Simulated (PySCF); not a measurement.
One ligand changed at a time: Mo(CO)5L. Gas-phase values, no solvent. One relaxed conformer stands for each flexible species; it need not be the lowest. Multiplicities are imposed; where one is given, others were not computed. Strings in code marks are SMILES.

Level of theory: B3LYP-D3(BJ)/def2-TZVP // BP86-D3(BJ)/def2-SVP run with PySCF. B3LYP has the VWN-RPA correlation part, as in Gaussian. 

```
species                            HOMO (eV)  LUMO (eV)
---------------------------------  ---------  ---------
L = CNH ([Mo(CO)5(CNH)])               -6.60      -1.88
L = CS                                 -6.92      -2.72
L = H2S ([Mo(CO)5(H2S)])               -6.50      -2.39
free ligand H2O (`O`)                    [?]          –
free ligand NCH (`C#N`)               -10.03      -0.20
free ligand CS                         -8.70        [?]
free ligand C2H4 (`C=C`)               -7.60      -0.24
free ligand pyridine (`c1ccncc1`)      -7.21      -1.12
free ligand CH3CN                      -9.12          –
free ligand O(CH3)2                      [?]          –
free ligand S(CH3)2 (`CSC`)            -6.06          –
free ligand N(CH3)3 (`CN(C)C`)           [?]          –
```

### Question
Complete the blanks.

### Answer

- free ligand H2O (`O`), HOMO (eV): -8.60
- free ligand CS, LUMO (eV): -2.65
- free ligand O(CH3)2, HOMO (eV): -7.23
- free ligand N(CH3)3 (`CN(C)C`), HOMO (eV): -5.94
